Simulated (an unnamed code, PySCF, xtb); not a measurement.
Stretching the C3–H7 bond in C3H6 (SMILES C=CC) (multiplicity 1 held, fragments rigid). Energies count from the point at 1.094 Å.
Geometry at that point (charge 0, multiplicity 1):
```xyz
9

C      1.246     0.071    -0.349
C      0.180    -0.146     0.412
C     -1.239     0.052    -0.016
H      1.150     0.419    -1.372
H      2.250    -0.092     0.020
H      0.327    -0.495     1.431
H     -1.743     0.782     0.624
H     -1.300     0.403    -1.047
H     -1.806    -0.880     0.064
```

Unrestricted levels (U-) break spin symmetry where that is lower. Levels need not reach the same state.

Correlated levels freeze the cores. Rows in 6-31G* carry no dispersion term and start afresh at each structure (6-31G* with six Cartesian d functions).

Programs: unnamed code (Gaussian basis) for Hartree–Fock, density functionals and correlated methods; PySCF for 6-31G* rows; xtb for the GFN methods.  The GFN methods have no spin term and hold the electronic entropy of 300 K.

Energies in eV.

| R (Å) | GFN2-xTB | U-HF/6-31G* | U-HF/cc-pVTZ | U-MP2/cc-pVTZ | U-CCSD(T)/cc-pVTZ |
|---|---|---|---|---|---|
| 0.875 | 1.20 | 1.25 | 1.18 | 1.21 | 1.22 |
| 0.985 | 0.22 | 0.23 | 0.21 | 0.23 | 0.24 |
| 1.094 | 0.00 | 0.00 | 0.00 | 0.00 | 0.00 |
| 1.203 | 0.16 | 0.19 | 0.20 | 0.17 | 0.16 |
| 1.313 | 0.50 | 0.61 | 0.61 | 0.56 | 0.52 |
| 1.477 | 1.15 | 1.41 | 1.40 | 1.31 | 1.23 |
| 1.641 | 1.84 | 2.23 | 2.22 | 2.33 | 1.96 |
| 1.914 | 2.89 | 3.05 | 3.06 | 3.93 | 3.09 |
| 2.188 | 3.74 | 3.37 | 3.39 | 4.54 | 3.94 |
| 2.516 | 4.48 | 3.52 | 3.53 | 4.81 | 4.50 |
| 2.954 | 5.07 | 3.58 | 3.59 | 4.92 | 4.71 |
| 3.501 | 5.39 | 3.59 | 3.60 | 4.96 | 4.76 |

Doubts at one or more of the structures used: a spin-contaminated determinant (U-HF/6-31G*, U-HF/cc-pVTZ, U-MP2/cc-pVTZ, U-CCSD(T)/cc-pVTZ); T1 above 0.05 (U-CCSD(T)/cc-pVTZ); the program's own flag: large difference (U-CCSD(T)/cc-pVTZ).

The unnamed code is an electronic-structure program.
